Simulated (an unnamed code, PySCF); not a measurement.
Molecule: C$_{4}$H$_{6}$ (charge 0, singlet). SMILES: C1=CCC1
Structure (B3LYP-D3(BJ)/def2-TZVP (unnamed code) minimum search):
```
C
H 1 1.0921
H 1 1.0921 2 108.70
C 1 1.5154 2 115.86 3 -132.52
C 4 1.3350 1 94.44 2 -115.44
H 5 1.0824 4 133.44 1 -180.00
H 4 1.0824 5 133.44 6 0.00
C 5 1.5154 6 132.12 4 -180.00
H 8 1.0921 5 115.86 6 -64.56
H 8 1.0921 9 108.70 5 -132.52
```
Charge 0, spin multiplicity 1.


Quantity: enthalpy of formation at 298 K (from the atomisation energy, B3LYP-D3(BJ)/def2-TZVP harmonic zero-point and thermal terms from PySCF, and the atoms' enthalpies of formation in the G2/97 table; no spin-orbit terms, and no core term in the frozen-core levels), in kcal/mol. Cores are frozen in the correlated levels unless marked. UHF or UKS for open shells. No spin-orbit coupling. Non-relativistic. The coupled-cluster limit lacks core correlation, which all-electron functionals hold. CBS(X,Y): correlation extrapolated as X^-3; Hartree-Fock from the larger set. The bracket is a focal-point correction in the basis named.

Measured: 37.5 kcal/mol (Active Thermochemical Tables 1.112 (ions: stationary electron), as tabulated in the package chemicals); it holds spin-orbit and relativistic effects, and any other conformers, which these rows lack, and core correlation, which the frozen-core levels lack.

```json
[
 {"level": "HF/cc-pVTZ", "program": "unnamed code", "enthalpy of formation at 298 K (kcal/mol)": "294.2", "error against measurement": "256.7"},
 {"level": "HF-D3(BJ)/def2-TZVPD", "program": "PySCF + dftd3", "enthalpy of formation at 298 K (kcal/mol)": "259.6", "error against measurement": "222.1"},
 {"level": "r2SCAN-D4/def2-TZVPD", "program": "unnamed code + dftd4", "enthalpy of formation at 298 K (kcal/mol)": "37.8", "error against measurement": "0.3"},
 {"level": "TPSSh/def2-TZVPD", "program": "PySCF", "enthalpy of formation at 298 K (kcal/mol)": "36.9", "error against measurement": "-0.6"},
 {"level": "r2SCANh-D4/def2-TZVPD", "program": "unnamed code + dftd4", "enthalpy of formation at 298 K (kcal/mol)": "42.4", "error against measurement": "4.9"},
 {"level": "LC-wPBE/def2-TZVPD", "program": "unnamed code", "enthalpy of formation at 298 K (kcal/mol)": "36.9", "error against measurement": "-0.6"},
 {"level": "RI-MP2/CBS(cc-pVTZ,cc-pVQZ)+[CCSD(T)-MP2]/cc-pVTZ", "program": "unnamed code", "enthalpy of formation at 298 K (kcal/mol)": "40.6", "error against measurement": "3.1"}
]
```
